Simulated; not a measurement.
Isolated molecules relaxed with PBE0-D4/def2-TZVP; ΔE leaves out vibrations. CBS: MP2 limit from def2 TZ/QZ plus the TZ coupled-cluster correction, frozen cores. This one scheme is used for every species. DFT in def2-TZVPP. Triplets are unrestricted, without spin–orbit coupling.

Consider the formal loss of a carbene: `CC1CCSC1` → `C1CCSC1` + `[CH2]` (triplet).

`CC1CCSC1`:

```xyz
16

C     0.520   -0.816    1.634
C    -0.171   -0.006    0.553
C     0.788    0.628   -0.446
C    -0.059    1.245   -1.543
S    -1.451    0.097   -1.808
C    -1.131   -0.842   -0.284
H     1.187   -0.190    2.232
H     1.120   -1.618    1.193
H    -0.203   -1.274    2.313
H    -0.750    0.800    1.022
H     1.433   -0.152   -0.866
H     1.434    1.374    0.026
H    -0.449    2.220   -1.242
H     0.486    1.367   -2.479
H    -0.680   -1.806   -0.536
H    -2.074   -1.028    0.230
```

`C1CCSC1`:

Cartesian coordinates in Å:
```
C 0.790 0.673 0.054
C -0.711 0.699 0.292
C -1.117 -0.729 0.618
S -0.103 -1.799 -0.453
C 1.049 -0.465 -0.920
H 1.164 1.622 -0.339
H 1.309 0.475 0.997
H -1.222 1.029 -0.618
H -0.991 1.384 1.097
H -0.913 -0.969 1.664
H -2.172 -0.921 0.420
H 2.071 -0.841 -0.864
H 0.848 -0.159 -1.949
```

`[CH2]` (triplet):

Z-matrix (Å, degrees):
```
C
H 1 1.079
H 1 1.079 2 134.9
```

```tsv
species	ωB97M-V energy (Eh)
`CC1CCSC1`	-594.70729
`C1CCSC1`	-555.39961
`[CH2]` (triplet)	-39.13844
```

Question: Work out ΔE.

Answer: ΔE = (-555.39961) + (-39.13844) − (-594.70729) = 0.16924 Eh = +444.3 kJ/mol. CCSD(T)/CBS gives +443.1 kJ/mol.

Question: What do rigid-rotor, harmonic-oscillator terms from PBE0-D4/def2-TZVP frequencies (298.15 K, 1 bar) make of the CCSD(T)/CBS value? (An estimate is asked.)

Answer: the program gave: ΔZPE = -27.8 kJ/mol, ΔH = +421.5 kJ/mol, ΔS = 161 J/(mol·K), ΔG = +373.6 kJ/mol. Open shells count their whole term as degenerate.

Largest T1 diagnostic among the species: 0.011.

Leaving LDA and LC-ωPBE aside and taking each functional with its dispersion term where it has one, the values, not all of them listed here, spread over 37.3 kJ/mol, from r2SCAN0-D4 to ωB97X-V. LDA lies +77.5 kJ/mol from PBE without D4. In def2-TZVPP, CCSD(T) changes the Hartree–Fock value by +141.0 kJ/mol (the triples alone add +11.9 kJ/mol) and MP2 changes it by +155.2 kJ/mol.

Wall times of runs on species here (3 to 16 atoms): PBE0-D4/def2-TZVPP single point (3 runs), 0.5 to 3.5 s each on 2 to 4 threads, plus one NVIDIA H100 GPU for one of the runs; B97M-V/def2-TZVPP single point (3 runs), 1.1 to 11 s each on 2 to 4 threads, plus one NVIDIA H100 GPU for one of the runs; wB97M-V/def2-TZVPP single point (3 runs), 1.6 to 14 s each on 2 to 4 threads, plus one NVIDIA H100 GPU for one of the runs; PBE0-D4/def2-TZVP vibrational analysis (3 runs), 1.9 s to 3.5 min each on 2 to 4 threads, plus one NVIDIA H100 GPU for one of the runs. They ran on AMD EPYC 7R13 or Arm Neoverse V2. The hosts and some GPUs were shared with other jobs. The program was a development build.
